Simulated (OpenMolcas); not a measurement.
# [NO2]+ (SMILES O=[N+]=O): a chain of runs

Wanted: a single-point energy (UHF/STO-3G), then a single-point energy (CASSCF(6,6)/STO-3G), then the energy (CASPT2(6,6)/STO-3G), then a single-point energy (SC-NEVPT2(6,6)/STO-3G) of [NO2]+. 

The calculation is run with OpenMolcas 26.06.

4 further runs of the same task are left out: 4 that didn't finish.

## (1) The molecule

[NO2]+: 3 atoms, total charge +1, spin state singlet. As SMILES, `O=[N+]=O`. The N2–O3 distance was set to 2.774 Å, away from the relaxed value. At this shape a bond of the SMILES string is far longer than usual.

Bond lengths: O1–N2 1.110 Å.

## (2) The energy at UHF/STO-3G (run 1)

File step1.input:

```
* NO2 Hartree-Fock

&GATEWAY
 BasLib=$CurrDir
 BasisSet
 O.STO-3G....
 O1 -1.432472 2.317506 -0.523947 angstrom
 O3 0.572990 -0.927010 0.209580 angstrom
 End of Basis
 BasisSet
 N.STO-3G....
 N2 -0.859502 1.390476 -0.314367 angstrom
 End of Basis

&SEWARD

&SCF
 UHF
 Charge=1
 Scramble=0.25
 PrOrbitals=1 1
```

The basis set STO-3G is read from a file made from the Basis Set Exchange's data (not shown).

The run is started by

```bash
$ export MOLCAS_MEM=1860
$ pymolcas step1.input > step1.log
```

The program printed:

```text
--- Start Module: gateway ---
[...]
--- Stop Module: gateway /rc=_RC_ALL_IS_WELL_ ---
--- Start Module: seward ---
[...]
      Basis functions           15
--- Stop Module: seward /rc=_RC_ALL_IS_WELL_ ---
--- Start Module: scf ---
[...]
       Convergence after  49 Iterations
[...]
::    Total SCF energy                               -200.9614372158
[...]
      Total spin, S                                     0.6964319667
[...]
      Total electronic charge=   22.000000
      Total            charge=    1.000000
[...]
      Dipole Moment (debye):
      Origin of the operator (angstrom)=   -0.5606    0.9069   -0.2050
                   X= -2.7043E+00               Y=  4.3748E+00               Z= -9.8903E-01           Total=  5.2374E+00
      Center of Charge (angstrom)
[...]
--- Stop Module: scf /rc=_RC_ALL_IS_WELL_ ---
[...]
```

Wall time 1.7 s (1 thread of Intel Xeon 6975P-C (Granite Rapids), shared host); peak memory 0.36 GiB.

## (3) The energy at CASSCF(6,6)/STO-3G (run 2)

File step2.input:

```
&GATEWAY
 BASLIB = $CurrDir
 BASISSET
 O.STO-3G....
 O1 -1.432472 2.317506 -0.523947 angstrom
 O3 0.572990 -0.927010 0.209580 angstrom
 End of Basis
 BASISSET
 N.STO-3G....
 N2 -0.859502 1.390476 -0.314367 angstrom
 End of Basis

&SEWARD

&RASSCF
 FILEORB = $CurrDir/step1.UnaOrb
 SPIN = 1
 NACTEL = 6 0 0
 INACTIVE = 8
 RAS2 = 6
 ORBLISTING = Nothing
```

The basis set STO-3G is read from a file made from the Basis Set Exchange's data (not shown).

The run is started by

```bash
$ export MOLCAS_MEM=1860
$ pymolcas step2.input > step2.log
```

The program printed:

```text
--- Start Module: gateway ---
[...]
--- Stop Module: gateway /rc=_RC_ALL_IS_WELL_ ---
--- Start Module: seward ---
[...]
      Basis functions           15
--- Stop Module: seward /rc=_RC_ALL_IS_WELL_ ---
--- Start Module: rasscf ---
[...]
      Number of active orbitals                  6
[...]
      Spin quantum number                      0.0
[...]
      Active orbitals                            6
[...]
      Number of CSFs                           175
[...]
      Number of root(s) required                 1
[...]
      Convergence after 13 iterations
[...]
      printout of CI-coefficients larger than  0.05 for root  1
      energy=    -201.032133
      conf/sym  111111     Coeff  Weight
             1  222000  -0.65820 0.43322
             2  22ud00  -0.22308 0.04976
            11  220200   0.65820 0.43322
            31  202020   0.10829 0.01173
            39  ud20ud  -0.09325 0.00869
            46  022002   0.10825 0.01172
[...]
      Natural orbitals and occupation numbers for root  1
      sym 1:   1.913432   1.913432   1.000007   1.000007   0.086561   0.086561
      ************************************************************************************************************************
      *                                                    Final results                                                     *
[...]
::    RASSCF root number  1 Total energy:   -201.03213317
[...]
      Total electronic charge=   22.000000
      Total            charge=    1.000000
[...]
      Dipole Moment (debye):
      Origin of the operator (angstrom)=   -0.5606    0.9069   -0.2050
                   X= -2.8471E+00               Y=  4.6059E+00               Z= -1.0413E+00           Total=  5.5141E+00
      Center of Charge (angstrom)
[...]
--- Stop Module: rasscf /rc=_RC_ALL_IS_WELL_ ---
[...]
```

Run time: 1.5 s. Hardware: 1 thread of Intel Xeon 6975P-C (Granite Rapids), shared host; peak memory 0.37 GiB.

## (4) The energy at CASPT2(6,6)/STO-3G (run 3)

File step3.input:

```
* NO2 CASPT2
>>> EXPORT MOLCAS_PRINT=2

&GATEWAY
  BasLib=$CurrDir
  BasisSet
  O.STO-3G....
  O1 -1.432472 2.317506 -0.523947 angstrom
  O3 0.572990 -0.927010 0.209580 angstrom
  End of Basis
  BasisSet
  N.STO-3G....
  N2 -0.859502 1.390476 -0.314367 angstrom
  End of Basis

&SEWARD

&RASSCF
  FileOrb=$CurrDir/step2.RasOrb
  Spin=1
  Nactel=6 0 0
  Inactive=8
  Ras2=6
  OrbListing=Nothing

&CASPT2
  Imaginary=0.1
  Frozen=3
```

The basis set STO-3G is read from a file made from the Basis Set Exchange's data (not shown).

The run is started by

```bash
$ export MOLCAS_MEM=1860
$ pymolcas step3.input > step3.log
```

The program printed:

```text
--- Start Module: gateway ---

                                              &GATEWAY

                       available to each process: 1.9 GB of memory, 1 thread

 Basis Set     1 Label: O.STO-3G....
 Basis set is read from library:.
 basistype.tbl is not found

 Basis Set     2 Label: N.STO-3G....
 Basis set is read from library:.
 basistype.tbl is not found

++    Symmetry information:
      ---------------------

                    Character Table for C1

                             E
                    a        1  x, y, xy, Rz, z, xz, Ry, yz, Rx, I
--

++    Basis set information:
      ----------------------

      Basis set label: O.STO-3G.........

[... 104 lines left out ...]
      Nuclear repulsion energy =   46.10312723
[... 85 lines left out ...]
      Note: transformation to natural orbitals
[... 4 lines left out ...]
      conf/sym  111111     Coeff  Weight
[... 13 lines left out ...]
++    Final optimization conditions:
[... 16 lines left out ...]
::    RASSCF root number  1 Total energy:   -201.03213317
[... 44 lines left out ...]
      Natural orbitals for root   1 are written to the RASORB.1 file
[... 53 lines left out ...]
      Imaginary shift                            0.10
[... 11 lines left out ...]
++ CASPT2 computation for group   1

********************************************************************************
 Multi-State initialization phase begins for group   1
--------------------------------------------------------------------------------
********************************************************************************
 Compute H0 matrices for state    1
--------------------------------------------------------------------------------
--------------------------------------------------------------------------------
 H0 matrices have been computed.

********************************************************************************
  CASPT2 EQUATION SOLUTION
--------------------------------------------------------------------------------
 Invalid disk address                    -8
 I/O error in DaFile_checkarg
 Unit =                    45

--- Stop Module: caspt2 /rc=-6 ---

.########################.
.# Non-zero return code #.
.########################.

    Timing: Wall=1.16 User=0.78 System=0.29
```

Run time: 1.4 s. Hardware: 1 thread of Intel Xeon 6975P-C (Granite Rapids), shared host; peak memory 0.37 GiB.

The job broke off with an error.

## (5) The energy at SC-NEVPT2(6,6)/STO-3G (run 4)

File step4.inp:

```
>>> EXPORT MOLCAS_PRINT=2
&gateway
baslib
$CurrDir
basisset
O.STO-3G....
O1 -1.432472 2.317506 -0.523947 angstrom
O3 0.572990 -0.927010 0.209580 angstrom
End of Basis
basisset
N.STO-3G....
N2 -0.859502 1.390476 -0.314367 angstrom
End of Basis
&seward
&rasscf
fileorb
$CurrDir/step2.RasOrb
spin
1
nactel
6 0 0
inactive
8
ras2
6
orblisting
Nothing
&caspt2
sc-nevpt2
frozen
3
```

The basis set STO-3G is read from a file made from the Basis Set Exchange's data (not shown).

The run is started by

```bash
$ export MOLCAS_MEM=1860
$ pymolcas step4.inp > step4.log
```

The program printed:

```text
--- Start Module: gateway ---
[...]
--- Stop Module: gateway /rc=_RC_ALL_IS_WELL_ ---
[...]
      Basis functions           15
[...]
--- Start Module: rasscf ---
[...]
      Number of active orbitals                  6
[...]
      Spin quantum number                      0.0
[...]
      Active orbitals                            6
[...]
      Number of CSFs                           175
[...]
      Number of root(s) required                 1
[...]
      Convergence after  4 iterations
[...]
      printout of CI-coefficients larger than  0.05 for root  1
      energy=    -201.032133
      conf/sym  111111     Coeff  Weight
             1  222000  -0.20211 0.04085
             2  22ud00  -0.91352 0.83451
            11  220200   0.20211 0.04085
            73  20ud20   0.15026 0.02258
            83  ududud  -0.12939 0.01674
            94  02ud02   0.15026 0.02258
[...]
      Natural orbitals and occupation numbers for root  1
      sym 1:   1.913434   1.913434   1.000007   1.000007   0.086559   0.086559
      ************************************************************************************************************************
      *                                                    Final results                                                     *
[...]
::    RASSCF root number  1 Total energy:   -201.03213317
[...]
      Total electronic charge=   22.000000
      Total            charge=    1.000000
[...]
      Dipole Moment (debye):
      Origin of the operator (angstrom)=   -0.5606    0.9069   -0.2050
                   X= -2.8472E+00               Y=  4.6060E+00               Z= -1.0413E+00           Total=  5.5141E+00
      Center of Charge (angstrom)
[...]
--- Stop Module: rasscf /rc=_RC_ALL_IS_WELL_ ---
--- Start Module: caspt2 ---
[...]
 ###    WARNING: User changed nr of frozen orbitals.                         ###
 ###############################################################################
[...]
      E2 (Variational):          -0.0518674260
[...]
      E2 (Variational):          -0.0517226329
      Total energy:            -201.0838558065
[...]
      Reference weight:           0.98174
[...]
::    SC-NEVPT2 Root  1     Total energy:   -201.08385581
[...]
--- Stop Module: caspt2 /rc=_RC_ALL_IS_WELL_ ---
[...]
```

Run time: 1.5 s. Hardware: 1 thread of Intel Xeon 6975P-C (Granite Rapids), shared host; peak memory 0.37 GiB.

## (6) Results

| quantity | value |
| --- | --- |
| run 1, UHF/STO-3G: total energy | -200.96144 Eh |
| run 1, UHF/STO-3G: HOMO energy | -15.43 eV |
| run 1, UHF/STO-3G: LUMO energy | -8.19 eV |
| run 1, UHF/STO-3G: HOMO–LUMO gap | 7.24 eV |
| run 1, UHF/STO-3G: ⟨S²⟩ | 1.181 |
| run 2, CASSCF(6,6)/STO-3G: total energy | -201.03213 Eh |
| run 4, SC-NEVPT2(6,6)/STO-3G: total energy | -201.08386 Eh |
| run 3, CASPT2(6,6)/STO-3G | no result (crashed) |

What this shows: ⟨S²⟩ (run 1, UHF/STO-3G) is 1.18 where a pure singlet has 0.00: the reference is spin-contaminated. 1 of the 4 runs did not end normally.
